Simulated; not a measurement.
The input, for the program:

```yaml
crystal:
  periodic: [false, false, false]
  atoms:
    - {symbol: B, position_ang: [0.000000, 0.000000, -2.078265]}
    - {symbol: Be, position_ang: [0.000000, 0.000000, -0.035867]}
    - {symbol: H, position_ang: [0.000000, 0.000000, 2.114133]}
basis:
  gaussian: {orbitals: cc-pVDZ}
correlation: {method: fic_mrcisd_q_relaxed, electrons: outside_noble_gas, active_space: {window: {electrons: 4, orbitals: 4}, states: [{multiplicity: 1, weights: [1, 1]}, {multiplicity: 3, weights: [1]}]}}
```

```sh
$ dft run in.yaml --threads 1 --pin off --events-out ev --progress --plain --max-ram 2393MiB
```

Output:

```
578 factors; integrals over basis functions are off by at most 1.9e-7 eV
mean field evaluation 1: about -1076.1987 eV, gradient 1.5e1 eV
mean field evaluation 2: about -1076.2129 eV, gradient 1.5e1 eV
mean field evaluation 4: about -1078.8662 eV, gradient 2.4e0 eV
mean field evaluation 8: about -1078.9421 eV, gradient 8.2e-2 eV
mean field evaluation 16: about -1070.3836 eV, gradient 1.0e1 eV
mean field evaluation 32: about -1078.9415 eV, gradient 2.6e-1 eV
mean field -1078.94223880 eV, -39.6503959426 hartree, gradient 1.7e-6 eV, S^2 0.000000; 2 other end points of the search recorded, 0 dependent functions left out; unrestricted orbitals would lower it
reference -1078.94223880 eV, -39.6503959426 hartree; 5, 5 occupied and 28, 28 virtual orbitals, 578 factors
state -1079.83435125 eV, -39.6831804705 hartree
state -1078.80775696 eV, -39.6454538261 hartree
contracted CI cycle   1: correlation 0.00000000 eV, 0.0000000000 hartree, residual 9.75e0 eV
contracted CI cycle   2: correlation -2.43079077 eV, -0.0893299131 hartree, residual 2.38e0 eV
contracted CI cycle   3: correlation -2.60195508 eV, -0.0956200854 hartree, residual 1.07e0 eV
contracted CI cycle   4: correlation -2.64567654 eV, -0.0972268196 hartree, residual 6.42e-1 eV
...
state -1079.83435125 eV, -39.6831804705 hartree; corrected -1082.78951683 eV, -39.7917808025 hartree
...
state -1078.80775696 eV, -39.6454538261 hartree; corrected -1081.70143143 eV, -39.7517944015 hartree
state -1080.13422772 eV, -39.6942007275 hartree
...
state -1080.13422772 eV, -39.6942007275 hartree; corrected -1082.60968933 eV, -39.7851722637 hartree
state -1079.52266443 eV, -39.6717261909 hartree
state -1078.49594383 eV, -39.6339949051 hartree
...
state -1079.52266443 eV, -39.6717261909 hartree; corrected -1082.78347534 eV, -39.7915587818 hartree
...
state -1078.49594383 eV, -39.6339949051 hartree; corrected -1081.65628566 eV, -39.7501353249 hartree
state -1079.65562935 eV, -39.6766125616 hartree
...
contracted CI cycle   3: correlation -2.62335473 eV, -0.0964065080 hartree, residual 1.06e0 eV
contracted CI cycle   4: correlation -2.66001640 eV, -0.0977537996 hartree, residual 4.72e-1 eV
contracted CI cycle   5: correlation -2.66719176 eV, -0.0980174893 hartree, residual 1.75e-1 eV
contracted CI cycle   6: correlation -2.66826596 eV, -0.0980569656 hartree, residual 7.72e-2 eV
contracted CI cycle   7: correlation -2.66846556 eV, -0.0980643004 hartree, residual 3.26e-2 eV
contracted CI cycle   8: correlation -2.66850498 eV, -0.0980657493 hartree, residual 1.57e-2 eV
contracted CI cycle   9: correlation -2.66851388 eV, -0.0980660763 hartree, residual 7.83e-3 eV
contracted CI cycle  10: correlation -2.66851602 eV, -0.0980661551 hartree, residual 3.43e-3 eV
contracted CI cycle  11: correlation -2.66851638 eV, -0.0980661681 hartree, residual 1.26e-3 eV
contracted CI cycle  12: correlation -2.66851642 eV, -0.0980661698 hartree, residual 4.41e-4 eV
state -1079.65562935 eV, -39.6766125616 hartree; corrected -1082.61947828 eV, -39.7855320008 hartree
state -1079.83435125 eV, -39.6831804705 hartree; corrected -1082.78951683 eV, -39.7917808025 hartree
state -1078.80775696 eV, -39.6454538261 hartree; corrected -1081.70143143 eV, -39.7517944015 hartree
state -1080.13422772 eV, -39.6942007275 hartree; corrected -1082.60968933 eV, -39.7851722637 hartree
2 active orbitals were swapped for others, from the solution at -1079.22470977 eV, -39.6607765593 hartree to that at -1079.59211112 eV, -39.6742783100 hartree; typed "places" are swapped only where nearly empty or full, and so, without "given_window_search", are "orbital_numbers", "shells" and a window whose orbitals a file names under [Active]
Total energy: -1082.36687920 eV, -39.7762491559 hartree
```

The total printed last is the weighted mean of the 3 states, 0.423 eV above the lowest of them, and is no single state's energy. The correction changes the order of the states.

Ran on 1 thread of Arm Neoverse V2, shared host: 2 s wall, 0.15 GiB peak host memory.
